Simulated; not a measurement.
Debugging a ladder of basis sets of CH2ClF, SMILES FCCl (Python API).

The script, `basis_ch2clf.py`:
```python
"""Basis-set convergence for CH2ClF."""

import dft as az
from ase import Atoms

XC = "pbe0"

atoms = Atoms(["F", "C", "Cl", "H", "H"], positions=[
    (-0.9536, 0.5119, 0.7304),
    (0.0713, 0.0717, 0.0482),
    (-0.456, -1.2475, -1.0202),
    (0.8802, -0.2809, 0.7699),
    (0.5081, 0.8712, -0.5698),
])
geometry = az.Crystal.molecule_from_ase(atoms)

calc = geometry.calculation()
calc = calc.functional(XC)
calc = calc.spin("collinear", total=1)

energies = {}
for basis in ["STO-3G", "6-31G", "6-31G*", "def2-SVP", "def2-SVPD", "def2-TZVP", "def2-TZVPP"]:
    report = calc.basis(gaussian=basis).run(threads=1, backend="cpu").report
    size = report["n_frozen"] + report["n_occupied"][0] + report["n_virtual"][0]
    energies[basis] = (report["reference_energy_ev"] / 27.211386246, report["free_energy_ev"] / 27.211386246)
    print(f"{basis:14s} {size:4d} orbitals  reference {energies[basis][0]:14.6f} Ha  total {energies[basis][1]:14.6f} Ha")

last = energies["def2-TZVPP"][1]
for basis, (_, total) in energies.items():
    print(f"{basis:14s} lies {27.211386 * (total - last):9.4f} eV above def2-TZVPP")
```

```console
$ python basis_ch2clf.py
Traceback (most recent call last):
  File "basis_ch2clf.py", line 23, in <module>
    report = calc.basis(gaussian=basis).run(threads=1, backend="cpu").report
             ~~~~~~~~~~~~~~~~~~~~~~~~~~~~~~^^^^^^^^^^^^^^^^^^^^^^^^^^
  ...
dft.GaussianBasisError: a molecule whose nuclei and cores have a total charge of 34 cannot have a net charge of 0 together with 1 unpaired electrons
```
(Library frames cut from the traceback.)

What is wrong, and how is it mended?

The fault: the count of unpaired electrons doesn't fit the count of electrons. Mended:

```diff
--- before
+++ after
@@ -16,5 +16,3 @@
 
-calc = geometry.calculation()
-calc = calc.functional(XC)
-calc = calc.spin("collinear", total=1)
+calc = geometry.calculation().functional(XC)
```

After the fix:

Output of `python basis_ch2clf.py`:
```text
STO-3G           21 orbitals  reference    -592.139690 Ha  total    -592.139690 Ha
6-31G            35 orbitals  reference    -598.960994 Ha  total    -598.960994 Ha
6-31G*           53 orbitals  reference    -599.020782 Ha  total    -599.020782 Ha
def2-SVP         56 orbitals  reference    -598.789856 Ha  total    -598.789856 Ha
def2-SVPD        86 orbitals  reference    -598.810898 Ha  total    -598.810898 Ha
def2-TZVP       111 orbitals  reference    -599.118804 Ha  total    -599.118804 Ha
def2-TZVPP      132 orbitals  reference    -599.119561 Ha  total    -599.119561 Ha
STO-3G         lies  189.9320 eV above def2-TZVPP
6-31G          lies    4.3148 eV above def2-TZVPP
6-31G*         lies    2.6879 eV above def2-TZVPP
def2-SVP       lies    8.9717 eV above def2-TZVPP
def2-SVPD      lies    8.3992 eV above def2-TZVPP
def2-TZVP      lies    0.0206 eV above def2-TZVPP
def2-TZVPP     lies    0.0000 eV above def2-TZVPP
```

Reading the output:
- The drop along the ladder measures the basis error, and is no property of the molecule.
- The geometry is a force-field or estimated start, not a minimum of this method, and the last set is no limit. Much of the fall in a total is atomic energy, which cancels in bond and reaction energies.
- Totals across families of basis sets mostly measure their core functions.
- Finished in 10 s on 1 thread of Arm Neoverse V1, with other jobs on the host, peak memory 0.27 GiB.
